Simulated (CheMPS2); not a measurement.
# CH3B (SMILES B[CH]): DMRG/STO-6G, part 2 of 2

CheMPS2 1.8.12. The steps go on from the part before.

## 3. The doublet cation: the energy at DMRG/STO-6G

integrals.py

```python
from pyscf import ao2mo, cc, dft, gto, mcscf, mp, scf
from pyscf.tools import fcidump

mol = gto.M(atom="""
B     -0.352450    -0.401400    -0.071360
C      0.507540     0.779550    -0.141970
H     -0.308550    -1.118250     0.866820
H     -1.104620    -0.672740    -0.931370
H      1.258080     1.412850     0.277880
""", basis="sto-6g", charge=1, spin=1, verbose=4, max_memory=2000)
print("basis functions               : %d" % (mol.nao))
mf = scf.ROHF(mol)
mf.conv_tol = 1e-10
mf.max_cycle = 200
mf.kernel()
if not mf.converged:
    mf = mf.newton().run(mf.mo_coeff, mf.mo_occ)
print("reference energy              : %.10f" % (mf.e_tot))
ref = scf.UHF(mol).run(mf.make_rdm1(), conv_tol=1e-10)
pt = mp.MP2(ref, frozen=2).run()
mycc = cc.CCSD(ref, frozen=2)
mycc.max_cycle = 150
mycc.kernel()
print("MP2 total energy              : %.10f" % (pt.e_tot))
if mycc.converged:
    print(f"CCSD total energy             : {mycc.e_tot:.10f}")
    print(f"E(CCSD(T))                    : {mycc.e_tot + mycc.ccsd_t():.10f}")
ks = dft.UKS(mol, xc="pbe0").set(conv_tol=1e-9, verbose=3).run(mf.make_rdm1())
if ks.converged:
    print(f"E(PBE0)                       : {ks.e_tot:.8f}")
ks = dft.UKS(mol, xc="pbe").set(conv_tol=1e-9, verbose=3).run(mf.make_rdm1())
if ks.converged:
    print(f"E(PBE)                        : {ks.e_tot:.8f}")
ks = dft.UKS(mol, xc="m06l").set(conv_tol=1e-9, verbose=3).run(mf.make_rdm1())
if ks.converged:
    print("E(M06-L)                      : %.8f" % (ks.e_tot))
cas = mcscf.CASCI(mf, 11, 9)
h1, ecore = cas.get_h1eff()
fcidump.from_integrals("FCIDUMP", h1, cas.get_h2eff(), 11, 9, nuc=ecore, ms=1)
ci = mcscf.CASCI(mf, 11, (5, 4))
ci.fix_spin_(ss=0.75)
ci.fcisolver.conv_tol = 1e-10
ci.fcisolver.max_cycle = 200
ci.kernel()
print("FCI energy                    : %.10f" % (ci.e_tot))
```

dmrg.input

```
FCIDUMP = FCIDUMP
GROUP = 0
MULTIPLICITY = 2
NELECTRONS = 9
IRREP = 0
EXCITATION = 0
SWEEP_STATES = 50, 100, 100
SWEEP_ENERGY_CONV = 1e-04, 1e-04, 1e-06
SWEEP_MAX_SWEEPS = 3, 3, 6
SWEEP_NOISE_PREFAC = 0.05, 0.005, 0.0
SWEEP_DVDSON_RTOL = 3e-05, 3e-05, 3e-06
NOCC = 0
NACT = 11
NVIR = 0
MOLCAS_FIEDLER = FALSE
PRINT_CORR = TRUE
TMP_FOLDER = .
```

Launch:

```
$ python integrals.py && chemps2 --file=dmrg.input
```

What it wrote:

```text
$ python integrals.py

[INPUT] verbose = 4
[INPUT] num. atoms = 5
[INPUT] num. electrons = 13
[INPUT] charge = 1
[INPUT] spin (= nelec alpha-beta = 2S) = 1
[INPUT] symmetry False subgroup None
[INPUT] Mole.unit = angstrom
[INPUT] Symbol           X                Y                Z      unit          X                Y                Z       unit  Magmom
[INPUT]  1 B     -0.352450000000  -0.401400000000  -0.071360000000 AA   -0.666033972603  -0.758536066400  -0.134850856249 Bohr   0.0
[INPUT]  2 C      0.507540000000   0.779550000000  -0.141970000000 AA    0.959111597262   1.473136000405  -0.268284417905 Bohr   0.0
[INPUT]  3 H     -0.308550000000  -1.118250000000   0.866820000000 AA   -0.583074995735  -2.113186238795   1.638052399295 Bohr   0.0
[INPUT]  4 H     -1.104620000000  -0.672740000000  -0.931370000000 AA   -2.087429271717  -1.271294353040  -1.760034220636 Bohr   0.0
[INPUT]  5 H      1.258080000000   1.412850000000   0.277880000000 AA    2.377426642793   2.669899555092   0.525117095494 Bohr   0.0

nuclear repulsion = 22.7488484644956
number of shells = 9
number of NR pGTOs = 78
number of NR cGTOs = 13
basis = sto-6g
ecp = {}
CPU time:         1.16
basis functions               : 13

******** <class 'pyscf.scf.rohf.ROHF'> ********
method = ROHF
initial guess = minao
damping factor = 0
level_shift factor = 0
DIIS = <class 'pyscf.scf.diis.CDIIS'>
diis_start_cycle = 1
diis_space = 8
diis_damp = 0
SCF conv_tol = 1e-10
SCF conv_tol_grad = None
SCF max_cycles = 200
direct_scf = True
direct_scf_tol = 1e-13
chkfile to save SCF result = tmpcusqty52
max_memory 2000 MB (current use 107 MB)
num. doubly occ = 6  num. singly occ = 1
Set gradient conv threshold to 1e-05
init E= -63.9189318881973
[... the frontier-level lines of each cycle are left out ...]
cycle= 1 E= -63.6339272867939  delta_E= 0.285  |g|= 0.394  |ddm|= 1.75
cycle= 2 E= -63.71237138759  delta_E= -0.0784  |g|= 0.151  |ddm|= 0.571
cycle= 3 E= -63.7232039825792  delta_E= -0.0108  |g|= 0.035  |ddm|= 0.169
cycle= 4 E= -63.7249199402733  delta_E= -0.00172  |g|= 0.00876  |ddm|= 0.088
cycle= 5 E= -63.7250081966419  delta_E= -8.83e-05  |g|= 0.00299  |ddm|= 0.0156
cycle= 6 E= -63.7250180519834  delta_E= -9.86e-06  |g|= 0.000619  |ddm|= 0.00662
cycle= 7 E= -63.725018419753  delta_E= -3.68e-07  |g|= 0.000162  |ddm|= 0.0012
cycle= 8 E= -63.7250184560523  delta_E= -3.63e-08  |g|= 5.15e-05  |ddm|= 0.000329
cycle= 9 E= -63.7250184602599  delta_E= -4.21e-09  |g|= 1.01e-05  |ddm|= 0.000138
cycle= 10 E= -63.7250184603674  delta_E= -1.07e-10  |g|= 1.18e-06  |ddm|= 2.43e-05
cycle= 11 E= -63.7250184603697  delta_E= -2.32e-12  |g|= 3.71e-07  |ddm|= 3.32e-06
Extra cycle  E= -63.7250184603703  delta_E= -5.97e-13  |g|= 2.97e-07  |ddm|= 1.58e-06
converged SCF energy = -63.7250184603703
reference energy              : -63.7250184604

******** <class 'pyscf.scf.uhf.UHF'> ********
method = UHF
initial guess = minao
damping factor = 0
level_shift factor = 0
DIIS = <class 'pyscf.scf.diis.CDIIS'>
diis_start_cycle = 1
diis_space = 8
diis_damp = 0
SCF conv_tol = 1e-10
SCF conv_tol_grad = None
SCF max_cycles = 50
direct_scf = True
direct_scf_tol = 1e-13
chkfile to save SCF result = tmp5bt8pxdg
max_memory 2000 MB (current use 114 MB)
number electrons alpha = 7  beta = 6
Set gradient conv threshold to 1e-05
init E= -63.7250184603703
cycle= 1 E= -63.7269231657987  delta_E= -0.0019  |g|= 0.0205  |ddm|= 0.0722
cycle= 2 E= -63.7274721719712  delta_E= -0.000549  |g|= 0.0119  |ddm|= 0.0359
cycle= 3 E= -63.7278185934379  delta_E= -0.000346  |g|= 0.0039  |ddm|= 0.0432
cycle= 4 E= -63.7278802876306  delta_E= -6.17e-05  |g|= 0.00163  |ddm|= 0.0176
cycle= 5 E= -63.7278927253541  delta_E= -1.24e-05  |g|= 0.000509  |ddm|= 0.00947
cycle= 6 E= -63.7278937299261  delta_E= -1e-06  |g|= 0.000217  |ddm|= 0.00259
cycle= 7 E= -63.7278939048714  delta_E= -1.75e-07  |g|= 6.96e-05  |ddm|= 0.0011
cycle= 8 E= -63.7278939233139  delta_E= -1.84e-08  |g|= 3.46e-05  |ddm|= 0.000263
cycle= 9 E= -63.7278939286778  delta_E= -5.36e-09  |g|= 1.34e-05  |ddm|= 0.000166
cycle= 10 E= -63.7278939293866  delta_E= -7.09e-10  |g|= 6.75e-06  |ddm|= 5.49e-05
cycle= 11 E= -63.7278939295823  delta_E= -1.96e-10  |g|= 2.08e-06  |ddm|= 3.52e-05
cycle= 12 E= -63.7278939295972  delta_E= -1.49e-11  |g|= 3.78e-07  |ddm|= 1.11e-05
Extra cycle  E= -63.7278939295973  delta_E= -1.42e-13  |g|= 2.19e-07  |ddm|= 6.68e-07
converged SCF energy = -63.7278939295973  <S^2> = 0.76570516  2S+1 = 2.015644

******** <class 'pyscf.mp.ump2.UMP2'> ********
nocc = (np.int64(5), np.int64(4)), nmo = (11, 11)
frozen orbitals 2
max_memory 2000 MB (current use 123 MB)
E(UMP2) = -63.791722137429  E_corr = -0.0638282078316472
E(SCS-UMP2) = -63.7978998350404  E_corr = -0.0700059054430996
E_corr(same-spin) = -0.00760147379408898
E_corr(oppo-spin) = -0.0562267340375583

******** <class 'pyscf.cc.uccsd.UCCSD'> ********
CC2 = 0
CCSD nocc = (np.int64(5), np.int64(4)), nmo = (11, 11)
frozen orbitals 2
max_cycle = 150
direct = 0
conv_tol = 1e-07
conv_tol_normt = 1e-06
diis_space = 6
diis_start_cycle = 0
diis_start_energy_diff = 1e+09
max_memory 2000 MB (current use 123 MB)
Init t2, MP2 energy = -0.0638282075153845
Init E_corr(UCCSD) = -0.0638282075154355
cycle = 1  E_corr(UCCSD) = -0.080405529147081  dE = -0.0165773216  norm(t1,t2) = 0.069899
cycle = 2  E_corr(UCCSD) = -0.0872265331889289  dE = -0.00682100404  norm(t1,t2) = 0.0361952
cycle = 3  E_corr(UCCSD) = -0.0932060535192808  dE = -0.00597952033  norm(t1,t2) = 0.0251131
[... 13 lines left out ...]
UCCSD converged
[... 1 line left out ...]
MP2 total energy              : -63.7917221374
CCSD total energy             : -63.8222946625
[... 11 lines left out ...]
converged SCF energy = -64.0396530611938  <S^2> = 0.7691096  2S+1 = 2.0190192
[... 10 lines left out ...]
converged SCF energy = -64.026564741792  <S^2> = 0.76709418  2S+1 = 2.0170217
[... 10 lines left out ...]
converged SCF energy = -64.135812513945  <S^2> = 0.79676166  2S+1 = 2.0462274
[... 6 lines left out ...]
sorting_mo_energy = False
[... 14 lines left out ...]
CASCI converged
[... 1 line left out ...]
FCI energy                    : -63.8256799490
[... 55 lines left out ...]
***     Minimum energy           = -63.7597611290548
***     Maximum discarded weight = 0
[... 22 lines left out ...]
***     Minimum energy           = -63.7824657779317
***     Maximum discarded weight = 1.53572489257949e-06
[... 6 lines left out ...]
***     Minimum energy           = -63.8206142089631
***     Maximum discarded weight = 0.000625358641829399
[... 5 lines left out ...]
***     Minimum energy           = -63.8214950726528
***     Maximum discarded weight = 0.000618070350706921
[... 6 lines left out ...]
***     Minimum energy           = -63.823045084084
***     Maximum discarded weight = 0.000622204482469498
[... 5 lines left out ...]
***     Minimum energy           = -63.822998122372
***     Maximum discarded weight = 0.000597405033270167
[... 7 lines left out ...]
***     Maximum discarded weight during the last sweep     = 0.000597405033270167
[... 5 lines left out ...]
***     Minimum energy           = -63.8235919938802
***     Maximum discarded weight = 3.15231712782312e-05
[... 5 lines left out ...]
***     Minimum energy           = -63.8242812989784
***     Maximum discarded weight = 0.000103698454771065
[... 6 lines left out ...]
***     Minimum energy           = -63.8251220698197
***     Maximum discarded weight = 0.000183027996740174
[... 5 lines left out ...]
***     Minimum energy           = -63.8251214186094
***     Maximum discarded weight = 0.00018277288251488
[... 6 lines left out ...]
***     Minimum energy           = -63.8252239766861
***     Maximum discarded weight = 0.000186818344580857
[... 5 lines left out ...]
***     Minimum energy           = -63.8252232400556
***     Maximum discarded weight = 0.000186580940577971
[... 7 lines left out ...]
***     Maximum discarded weight during the last sweep     = 0.000186580940577971
[... 5 lines left out ...]
***     Minimum energy           = -63.8252289437709
***     Maximum discarded weight = 0.000187375276680252
[... 5 lines left out ...]
***     Minimum energy           = -63.825227606905
***     Maximum discarded weight = 0.000187006098236945
[... 6 lines left out ...]
***     Minimum energy           = -63.8252285027443
***     Maximum discarded weight = 0.000187192569016041
[... 5 lines left out ...]
***     Minimum energy           = -63.8252279683655
***     Maximum discarded weight = 0.000186894908316942
[... 6 lines left out ...]
***     Minimum energy encountered during the last sweep   = -63.8252279683655
***     Maximum discarded weight during the last sweep     = 0.000186894908316942
******************************************************************
********************************************
***  2-RDM and Correlations calculation  ***
********************************************
   N(N-1)                     = 72
   Double trace of DMRG 2-RDM = 72
   Econst + 0.5 * trace(2DM-A * Ham) = -63.8247107188973
   NOON of irrep A = [ 1.97989688177833 , 1.97541242321418 , 1.9667942293518 , 1.93308664694715 , 0.985721864369213 , 0.0663978502353827 , 0.0233386324158789 , 0.0217315013403481 , 0.0186108186511036 , 0.0155799173831269 , 0.0134292343134754 ].
   Single-orbital entropies (Hamiltonian index order is used!) = [ 0.126887525308118 , 0.112584063459723 , 0.162666572127793 , 0.304403286470619 , 0.796835582225099 , 0.313490891045957 , 0.147394062174271 , 0.112934256025691 , 0.0929734279346148 , 0.0844136208564474 , 0.081929847881519 ].
   Idistance(0) = 1.1532616689937
   Idistance(1) = 3.99908970165319
   Idistance(2) = 19.9724733232253
***************************************************
***  Timing information 2-RDM and Correlations  ***
***************************************************
***     Elapsed wall time        = 0.26941 seconds
***************************************************
--------------------------------------------------------
Spin correlation function = 4 * ( < S_i^z S_j^z > - < S_i^z > * < S_j^z > )
Hamiltonian index order is used!

   Columns 1 to 8

    0.016074   -0.003745   -0.002513   -0.002495   -0.001003    0.000219    0.000668   -0.001747
   -0.003745    0.014170   -0.002886   -0.002194   -0.000808   -0.000271   -0.000118   -0.000085
   -0.002513   -0.002886    0.021918   -0.007467   -0.001926   -0.002995   -0.000291   -0.001108
[... 7 lines of this table left out ...]
    0.000443   -0.002350   -0.002494   -0.000039   -0.000934   -0.001326   -0.000374   -0.002611

   Columns 9 to 11

   -0.000143   -0.000089    0.000443
   -0.000849    0.000163   -0.002350
   -0.000137   -0.000282   -0.002494
[... 7 lines of this table left out ...]
   -0.001139   -0.000707    0.011134

--------------------------------------------------------
Spin-flip correlation function = < S_i^+ S_j^- > + < S_i^- S_j^+ >
Hamiltonian index order is used!

   Columns 1 to 8

    0.016074   -0.003745   -0.002513   -0.002495   -0.001003    0.000219    0.000668   -0.001747
   -0.003745    0.014170   -0.002886   -0.002194   -0.000808   -0.000271   -0.000118   -0.000085
   -0.002513   -0.002886    0.021918   -0.007467   -0.001926   -0.002995   -0.000291   -0.001108
[... 7 lines of this table left out ...]
    0.000443   -0.002350   -0.002494   -0.000039   -0.000934   -0.001326   -0.000374   -0.002611

   Columns 9 to 11

   -0.000143   -0.000089    0.000443
   -0.000849    0.000163   -0.002350
   -0.000137   -0.000282   -0.002494
[... 7 lines of this table left out ...]
   -0.001139   -0.000707    0.011134

--------------------------------------------------------
Density correlation function = < n_i n_j > - < n_i > * < n_j >
Hamiltonian index order is used!

   Columns 1 to 8

    0.036888    0.004335    0.002657    0.002907   -0.000677   -0.021024   -0.003616   -0.013890
    0.004335    0.031368    0.003561    0.003520    0.000035   -0.005231   -0.005221   -0.015070
    0.002657    0.003561    0.049025    0.010472    0.001826   -0.022794   -0.006507   -0.004861
[... 7 lines of this table left out ...]
   -0.004374   -0.010005   -0.006869   -0.005364   -0.001129    0.003556    0.001080    0.003167

   Columns 9 to 11

   -0.001276   -0.001930   -0.004374
   -0.004441   -0.002851   -0.010005
   -0.018015   -0.008495   -0.006869
[... 7 lines of this table left out ...]
    0.001164    0.000713    0.018060

--------------------------------------------------------
Singlet diradical correlation function = < d_i,up d_j,down > + < d_i,down d_j,up > - < d_i,up > * < d_j,down > - < d_i,down > * < d_j,up >
Hamiltonian index order is used!

   Columns 1 to 8

   -0.000129    0.004025    0.002633    0.002775   -0.000483    0.001655    0.000650    0.005099
    0.004025   -0.000100    0.003214    0.002789   -0.000429    0.001612    0.000892    0.001983
    0.002633    0.003214   -0.000240    0.008882   -0.000291    0.005771    0.001400    0.001893
[... 7 lines of this table left out ...]
    0.001428    0.003887    0.003278    0.001870   -0.000078    0.002371    0.000732    0.002869

   Columns 9 to 11

    0.000461    0.000655    0.001428
    0.001648    0.000951    0.003887
    0.003422    0.001824    0.003278
[... 7 lines of this table left out ...]
    0.001164    0.000721   -0.000062

--------------------------------------------------------
Two-orbital mutual information = 0.5 * ( s1(i) + s1(j) - s2(i,j) ) * ( 1 - delta(i,j) )
Hamiltonian index order is used!

   Columns 1 to 8

    0           0.008781    0.005777    0.004205    0.003215    0.021577    0.002582    0.021472
    0.008781    0           0.006041    0.003288    0.001697    0.003175    0.004847    0.018328
    0.005777    0.006041    0           0.018874    0.001885    0.021923    0.005464    0.003929
[... 7 lines of this table left out ...]
    0.005254    0.015361    0.008570    0.004131    0.000689    0.003684    0.000801    0.006855

   Columns 9 to 11

    0.000673    0.001369    0.005254
    0.004410    0.002870    0.015361
    0.024025    0.008403    0.008570
[... 7 lines of this table left out ...]
    0.002752    0.001248    0

--------------------------------------------------------
```

Wall time 36 s (1 thread of AMD EPYC 7R43 (Zen 3), shared host); peak memory 0.17 GiB.

## 4. Outcome

This closing draws on all 2 parts.

Level: DMRG/STO-6G, 2 core orbitals frozen.

| quantity | value |
| --- | --- |
| run 1, DMRG/STO-6G: total energy | -64.11219 Eh |
| doublet cation: total energy | -63.82523 Eh |
| vertical ionisation energy (to the doublet cation) | 7.809 eV |

What this shows: Removing an electron at fixed nuclei costs 7.81 eV (180 kcal/mol). In a minimal basis such a difference can be off by several eV, whatever the method.
